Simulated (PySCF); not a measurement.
Substituent chemical shifts

Parent skeleton `[cH:1]1[cH:2][cH:3][o:4][cH:5]1`; one hydrogen on atom 3 is replaced by X. Hydrogens on one atom are averaged.

PySCF 2.14.0 with density-fitted response routines calculation with GFN2-xTB structure and shielding tensors at PBE0/pcSseg-1 (GIAO); averaged over atoms made equivalent by symmetry, fast rotation or ring inversion, relativity neglected, a single conformation, no solvent model.

Chemical shifts δ = σref − σ; TMS for 13C (186.93 ppm), 1H (31.72 ppm); 17O (336.08 ppm) vs H2O, all at this level.

Parent (X = H): C1 116.7, C2 116.7, C3 147.1, O4 303.6, C5 147.1, H(C1) 6.70, H(C2) 6.70, H(C5) 7.57 ppm. Effects are Δδ = δ(X) − δ(H), positive for deshielding.

Known members:
```tsv
X	C1	C2	C3	O4	C5	H(C1)	H(C2)	H(C5)
OCH3	+2.7	-28.5	+21.0	-26.5	-12.0	-0.10	-1.16	-0.62
SCH3	+2.7	-7.3	+7.3	-6.3	-1.3	-0.01	-0.37	-0.08
SO3-	-2.7	-8.0	+29.3	+0.6	-7.6	-0.58	-0.33	-0.59
tBu	+0.2	-7.6	+22.7	-2.8	-1.7	-0.17	-0.42	-0.10
```

Four more derivatives gave (Δδ, ppm):
```tsv
compound	C1	C2	C3	O4	C5	H(C1)	H(C2)	H(C5)
1	+2.3	-29.3	+17.8	-30.5	-10.4	-0.18	-1.44	-0.54
2	+4.7	+12.0	+18.7	-7.1	+3.8	+0.07	+1.38	+0.00
3	+2.4	+12.9	+2.9	+4.5	+4.2	+0.14	+1.09	+0.06
4	+2.2	+0.0	+10.9	+1.0	+1.9	+0.11	+0.52	-0.03
```

Question: Their substituents are C(S)CH3, CH=NH, COOH, NMe2. Which is which?

Answer: 1: X = NMe2 (CN(C)c1ccco1); 2: X = C(S)CH3 (CC(=S)c1ccco1); 3: X = COOH (O=C(O)c1ccco1); 4: X = CH=NH ([H]/N=C\c1ccco1).

Unscaled 17O shifts of doubly bonded oxygen tend to come out too high, by tens of ppm or more. Experimental scales use liquid or dissolved standards, which lie at an offset from isolated H2O (liquid H2O: subtract about 36 ppm).

Time and hardware: 9 timed runs behind this (PBE0/pcSseg-1 NMR shielding; inputs of 9 to 21 atoms) needed 7.3 to 47 s of wall time each (median 21 s), on one thread (processor not recorded).
